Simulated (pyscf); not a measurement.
**Four-centre exchange: H₃C–Ga(OH)–OH + H₂ → HO–GaH–OH + CH₄**

Gas phase, singlet surface, charge 0. Bonds broken: Ga1–C2, H10–H11. Bonds formed: Ga1–H10, C2–H11. Structures and frequencies: ωB97X-D3(BJ)/def2-SVP in PySCF.

Transition state (Å):

```xyz
11

Ga    -1.1706    -0.1492     0.1295
C      0.3414     1.1393     0.9020
O     -0.3808    -1.7086    -0.2294
O     -2.3393     0.5883    -1.0073
H      0.5250     1.4713     1.9395
H      0.2352     2.0449     0.2845
H      1.2243     0.5538     0.5991
H     -0.9334    -2.3016    -0.7497
H     -3.0484     1.0900    -0.5926
H     -1.7497    -0.0338     1.8109
H     -0.8315     0.5414     1.6135
```

One imaginary mode, 1657i cm⁻¹; descent along it reached the two sides named.

```csv
bond,change,reactant side (Å),saddle,product side
Ga1–C2,breaks,1.945,2.131,3.0
H10–H11,breaks,0.759,1.101,3.0
Ga1–H10,forms,2.7,1.782,1.548
C2–H11,forms,3.5,1.496,1.100
```

Electronic energies relative to the separated reactants (kcal/mol):

```
level                   barrier  reaction energy  reverse barrier
----------------------  -------  ---------------  ---------------
ωB97X-D3(BJ)/def2-TZVP     47.3             -6.6             53.9
PBE/def2-TZVP              42.6             -7.6             50.1
r²SCAN/def2-TZVP           42.7             -7.3             50.0
B3LYP-D3(BJ)/def2-TZVP     47.4             -7.9             55.3
PBE0-D3(BJ)/def2-TZVP      43.1             -7.5             50.6
M06-2X/def2-TZVP           46.6             -5.4             52.0
ωB97M-D3(BJ)/def2-TZVP     47.5             -8.2             55.6
HF/def2-TZVP               58.8            -12.7             71.5
```

With ωB97M-D3(BJ)/def2-TZVP energies and thermal terms (ideal gas, 1 atm, RRHO with modes under 100 cm⁻¹ raised to 100, one conformer, R ln 2 for chiral ones without a mode under 150 cm⁻¹), in kcal/mol:

```
T (K)   ΔH‡   ΔG‡    ΔH    ΔG
-----  ----  ----  ----  ----
298    47.7  55.8  -5.7  -6.5
600    46.9  64.3  -7.1  -6.7
900    46.8  73.1  -8.2  -6.3
1200   47.0  81.8  -8.9  -5.5
```

The reactant H₃C–Ga(OH)–OH kept a small imaginary mode (29i cm⁻¹), so it is not a strict minimum and its thermal terms are less certain. At the saddle there is also a short Ga–H contact that neither side keeps. One saddle was located; it need not be the lowest between these sides. Elements up to Kr have no core potential and no relativistic terms here.
